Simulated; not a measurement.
What does this script print? It uses the program's Python interface.

The script reads `c4h4o.xyz`:
```text
9

C     0.53630    0.31410   -1.43530
C     0.17480   -0.16320   -0.28470
C     0.17320   -1.23470    0.60880
C    -0.31690   -0.10380    0.95310
O    -1.05670    0.64460    1.75240
H     0.19750    1.38680   -1.70610
H     1.07000   -0.21200   -2.17720
H     0.50290   -2.19590    0.91330
H    -1.19260    1.51770    1.35860
```

The script, `run_methods.py`:
```python
"""One geometry of C4H4O, method by method."""

from pathlib import Path

import dft as az
import numpy as np


def main() -> None:
    mol = az.Crystal.molecule_from_extxyz("c4h4o.xyz")

    model = mol.calculation().basis(gaussian="def2-SVP")

    print("functional    E (Ha)        dipole (D)   HOMO (eV)  LUMO (eV)")
    for name in ["blyp", "lc_wpbe", "pbe", "revpbe"]:
        rep = model.functional(name).forces().orbitals().run(threads=1, runs_dir="runs").report
        lines = Path(rep["orbitals_path"]).read_text().splitlines()
        field_of = lambda key: [line.split("=")[1].strip() for line in lines if line.startswith(key)]
        orbitals = [(27.211386 * float(e), s, float(n)) for e, s, n in zip(field_of("Ene="), field_of("Spin="), field_of("Occup="))]
        homo = max(e for e, _, n in orbitals if n > 0.5)
        lumo = min(e for e, _, n in orbitals if n < 0.5)
        dipole = 4.803205 * np.linalg.norm(rep["charge_distribution"]["dipole_moment_e_ang"])
        print(f"{name:10s} {rep['free_energy_ev'] / 27.211386246:14.6f} {dipole:9.3f} {homo:11.3f} {lumo:10.3f}")


if __name__ == "__main__":
    main()
```

```console
$ python run_methods.py
functional    E (Ha)        dipole (D)   HOMO (eV)  LUMO (eV)
blyp          -229.655561     1.608      -4.309     -0.490
lc_wpbe       -229.587971     1.429      -8.243      2.801
pbe           -229.463634     1.601      -4.521     -0.645
revpbe        -229.679898     1.609      -4.467     -0.567
```

Reading the output:
- Total energies depend on the basis set; only differences at equal settings carry meaning.
- The geometry is a force-field or estimated start, not a minimum of this method, and the basis set is short of its limit. A lower total doesn't mark the better method: functionals have no common bound, and MP2 and coupled cluster aren't variational.
- Levels such as HOMO and LUMO are orbital energies: with these approximate functionals they aren't the ionisation energy and electron affinity, and their gap isn't the fundamental gap.
- Timing: 10 s on 1 thread of Arm Neoverse V2 (shared host), peak memory 0.21 GiB.

(Lines on the test bed's own set-up are left out of the output.)
